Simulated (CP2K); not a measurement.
**C6H8 (SMILES C=CC#CCC) at AM1**

What is the energy difference between two shapes of C6H8 at AM1? 

Program for the calculation: CP2K 2026.2.

4 further runs of the same task are left out: 1 that didn't finish, 3 set aside as unsound or not needed.

## 1. The molecule

The species is C6H8 (14 atoms), meant as a singlet with charge 0. As SMILES, `C=CC#CCC`. The shape is that of a GFN2-xTB optimisation.

Bond lengths: C1–C2 1.329 Å, C2–C3 1.411 Å, C3–C4 1.203 Å, C4–C5 1.449 Å, C5–C6 1.529 Å, C1–H7 1.077 Å, C1–H8 1.076 Å, C2–H9 1.084 Å, C5–H10 1.095 Å, C5–H11 1.095 Å, C6–H12 1.088 Å, C6–H13 1.088 Å, C6–H14 1.088 Å. Some angles: C1–C2–C3 123.5°, C2–C3–C4 178.6°, C3–C4–C5 178.0°, C4–C5–C6 111.3°, C1–C2–H9 121.1°, C3–C2–H9 115.4°, C2–C1–H7 121.4°, C2–C1–H8 121.8°, C4–C5–H10 108.9°, C4–C5–H11 108.9°.

## 2. A single-point energy at AM1

molecule.pdb

```
HETATM    1 C    MOL A   1      -0.635  -2.999  -0.371  1.00  0.00           C
HETATM    2 C    MOL A   1      -0.117  -2.313   0.642  1.00  0.00           C
HETATM    3 C    MOL A   1       0.096  -0.919   0.611  1.00  0.00           C
HETATM    4 C    MOL A   1       0.277   0.270   0.613  1.00  0.00           C
HETATM    5 C    MOL A   1       0.490   1.702   0.566  1.00  0.00           C
HETATM    6 C    MOL A   1       0.069   2.283  -0.784  1.00  0.00           C
HETATM    7 H    MOL A   1      -0.924  -2.513  -1.288  1.00  0.00           H
HETATM    8 H    MOL A   1      -0.786  -4.063  -0.316  1.00  0.00           H
HETATM    9 H    MOL A   1       0.171  -2.807   1.563  1.00  0.00           H
HETATM   10 H    MOL A   1       1.550   1.909   0.747  1.00  0.00           H
HETATM   11 H    MOL A   1      -0.086   2.172   1.370  1.00  0.00           H
HETATM   12 H    MOL A   1      -0.987   2.093  -0.965  1.00  0.00           H
HETATM   13 H    MOL A   1       0.642   1.827  -1.588  1.00  0.00           H
HETATM   14 H    MOL A   1       0.238   3.358  -0.801  1.00  0.00           H
END
```

run.inp

```
&GLOBAL
  PROJECT run
  RUN_TYPE ENERGY
  PRINT_LEVEL MEDIUM
&END GLOBAL
&FORCE_EVAL
  METHOD QS
  &DFT
    CHARGE 0
    MULTIPLICITY 1
    &QS
      METHOD AM1
      EPS_DEFAULT 1.0E-10
      &SE
        &COULOMB
          CUTOFF [angstrom] 50
          RC_RANGE [angstrom] 0
        &END COULOMB
        &EXCHANGE
          CUTOFF [angstrom] 50
          RC_RANGE [angstrom] 0
        &END EXCHANGE
      &END SE
    &END QS
    &POISSON
      PERIODIC NONE
      POISSON_SOLVER ANALYTIC
    &END POISSON
    &SCF
      SCF_GUESS ATOMIC
      EPS_SCF 1.0E-06
      MAX_SCF 100
      ADDED_MOS 4
      &DIAGONALIZATION
        ALGORITHM STANDARD
      &END DIAGONALIZATION
      &MIXING
        METHOD DIRECT_P_MIXING
        ALPHA 0.4
      &END MIXING
    &END SCF
    &PRINT
      &MOMENTS
        PERIODIC F
        REFERENCE COM
        MAX_MOMENT 1
      &END MOMENTS
      &MO ON
        ENERGIES T
        OCCUPATION_NUMBERS T
        NDIGITS 6
        &EACH
          QS_SCF 0
        &END EACH
        ADD_LAST NUMERIC
      &END MO
      &HIRSHFELD OFF
      &END HIRSHFELD
    &END PRINT
  &END DFT
  &SUBSYS
    &CELL
      ABC [angstrom] 18.5 23.4 19.2
      PERIODIC NONE
    &END CELL
    &TOPOLOGY
      COORD_FILE_NAME molecule.pdb
      COORD_FILE_FORMAT PDB
      CONN_FILE_FORMAT OFF
      &CENTER_COORDINATES
      &END CENTER_COORDINATES
    &END TOPOLOGY
  &END SUBSYS
&END FORCE_EVAL
```

Command:

```bash
$ OMP_NUM_THREADS=1 cp2k.psmp -i run.inp -o run.out
```

Output, shortened:

```text
CP2K| version string:                                       CP2K version 2026.2
[...]
 GLOBAL| Method name                                                        CP2K
[...]
 GLOBAL| Run type                                                         ENERGY
[...]
                             - Atoms:                                         14
[...]
                             - Spherical basis functions:                     32
[...]
 Number of electrons:                                                         32
[...]
     1 P_Mix/Diag. 0.40E+00    0.0     0.93533433       -21.9484695274 -2.19E+01
[...]
    15 DIIS/Diag.  0.30E-06    0.0     0.00000070       -32.2033399809 -3.25E-11
  *** SCF run converged in    15 steps ***
  Core-core repulsion energy [eV]:                           2399.84928272080515
  Core Hamiltonian energy [eV]:                             -1334.16899915245290
  Two-electron integral energy [eV]:                        -3883.95545850359940
  Electronic energy [eV]:                                   -3276.14672840425237
  Total energy [eV]:                                         -876.29744568344745
  Atomic reference energy [eV]:                               878.60397815860904
  Heat of formation [kcal/mol]:                                53.18990668351935
[...]
 SE_DIPOLE| Moment [Debye]          0.01852935      -0.30875601       0.16570622
 SE_DIPOLE| Derivative [a.u.]       0.00000000       0.00000000       0.00000000
 ENERGY| Total FORCE_EVAL ( QS ) energy [hartree]            -32.203339980899678
[...]
```

Run time: 0.28 s. Hardware: 1 thread of Arm Neoverse V1, shared host.

## 3. The distorted shape, same level

molecule.pdb

```
HETATM    1 C    MOL A   1      -0.547  -3.048  -0.234  1.00  0.00           C
HETATM    2 C    MOL A   1      -0.067  -2.397   0.764  1.00  0.00           C
HETATM    3 C    MOL A   1       0.133  -0.936   0.652  1.00  0.00           C
HETATM    4 C    MOL A   1       0.255   0.154   0.747  1.00  0.00           C
HETATM    5 C    MOL A   1       0.522   1.863   0.762  1.00  0.00           C
HETATM    6 C    MOL A   1      -0.090   2.314  -0.730  1.00  0.00           C
HETATM    7 H    MOL A   1      -0.869  -2.535  -1.169  1.00  0.00           H
HETATM    8 H    MOL A   1      -0.732  -4.050  -0.285  1.00  0.00           H
HETATM    9 H    MOL A   1       0.107  -2.849   1.525  1.00  0.00           H
HETATM   10 H    MOL A   1       1.534   2.016   0.735  1.00  0.00           H
HETATM   11 H    MOL A   1      -0.203   2.185   1.358  1.00  0.00           H
HETATM   12 H    MOL A   1      -1.020   2.032  -1.097  1.00  0.00           H
HETATM   13 H    MOL A   1       0.597   1.930  -1.736  1.00  0.00           H
HETATM   14 H    MOL A   1       0.221   3.341  -0.768  1.00  0.00           H
END
```

mol.inp

```
&GLOBAL
    PROJECT_NAME mol
    RUN_TYPE ENERGY
    PRINT_LEVEL MEDIUM
&END

&FORCE_EVAL
    METHOD QS
    &DFT
        CHARGE 0
        MULTIPLICITY 1
        &QS
            METHOD AM1
            EPS_DEFAULT 1.0E-10
            &SE
                &COULOMB
                    CUTOFF [angstrom] 50
                    RC_RANGE [angstrom] 0
                &END
                &EXCHANGE
                    CUTOFF [angstrom] 50
                    RC_RANGE [angstrom] 0
                &END
            &END
        &END
        &POISSON
            PERIODIC NONE
            POISSON_SOLVER ANALYTIC
        &END
        &SCF
            SCF_GUESS ATOMIC
            EPS_SCF 1.0E-06
            MAX_SCF 100
            ADDED_MOS 4
            &DIAGONALIZATION
                ALGORITHM STANDARD
            &END
            &MIXING
                METHOD DIRECT_P_MIXING
                ALPHA 0.4
            &END
        &END
        &PRINT
            &MOMENTS
                PERIODIC F
                REFERENCE COM
                MAX_MOMENT 1
            &END
            &MO ON
                ENERGIES T
                OCCUPATION_NUMBERS T
                NDIGITS 6
                &EACH
                    QS_SCF 0
                &END
                ADD_LAST NUMERIC
            &END
            &HIRSHFELD OFF
            &END
        &END
    &END
    &SUBSYS
        &CELL
            ABC [angstrom] 18.6 23.4 19.3
            PERIODIC NONE
        &END
        &TOPOLOGY
            COORD_FILE_NAME molecule.pdb
            COORD_FILE_FORMAT PDB
            CONN_FILE_FORMAT OFF
            &CENTER_COORDINATES
            &END
        &END
    &END
&END
```

Command:

```bash
$ OMP_NUM_THREADS=1 cp2k.psmp -i mol.inp -o mol.out
```

Output, shortened:

```text
CP2K| version string:                                       CP2K version 2026.2
[...]
 GLOBAL| Method name                                                        CP2K
[...]
 GLOBAL| Run type                                                         ENERGY
[...]
                             - Atoms:                                         14
[...]
                             - Spherical basis functions:                     32
[...]
 Number of electrons:                                                         32
[...]
     1 P_Mix/Diag. 0.40E+00    0.0     0.95689556       -21.7830395901 -2.18E+01
[...]
    15 DIIS/Diag.  0.10E-06    0.0     0.00000017       -32.0212173792 -5.05E-12
  *** SCF run converged in    15 steps ***
  Core-core repulsion energy [eV]:                           2369.19383785640412
  Core Hamiltonian energy [eV]:                             -1334.31285982338204
  Two-electron integral energy [eV]:                        -3812.44523138709519
  Electronic energy [eV]:                                   -3240.53547551692964
  Total energy [eV]:                                         -871.34163766052552
  Atomic reference energy [eV]:                               878.60397815860904
  Heat of formation [kcal/mol]:                               167.47356369649202
[...]
 SE_DIPOLE| Moment [Debye]         -0.00639735      -0.86324459       0.28645140
 SE_DIPOLE| Derivative [a.u.]       0.00000000       0.00000000       0.00000000
 ENERGY| Total FORCE_EVAL ( QS ) energy [hartree]            -32.021217379232439
[...]
```

It took 0.28 s on 1 thread of Arm Neoverse V1, shared host.

## 4. Outcome

Level: AM1.

```
                              quantity           value
             first shape: total energy    -32.20334 Eh
            first shape: dipole moment          0.35 D
              first shape: HOMO energy        -9.52 eV
              first shape: LUMO energy         0.57 eV
            first shape: HOMO–LUMO gap        10.09 eV
        first shape: heat of formation   53.2 kcal/mol
         distorted shape: total energy    -32.02122 Eh
        distorted shape: dipole moment          0.91 D
          distorted shape: HOMO energy       -10.19 eV
          distorted shape: LUMO energy         1.06 eV
        distorted shape: HOMO–LUMO gap        11.25 eV
    distorted shape: heat of formation  167.5 kcal/mol
energy change with the atoms displaced        4.956 eV
```

What this shows: With the atoms displaced the energy rises by 4.96 eV (478 kJ/mol). The first shape isn't relaxed at this level, so the change isn't measured from a minimum.
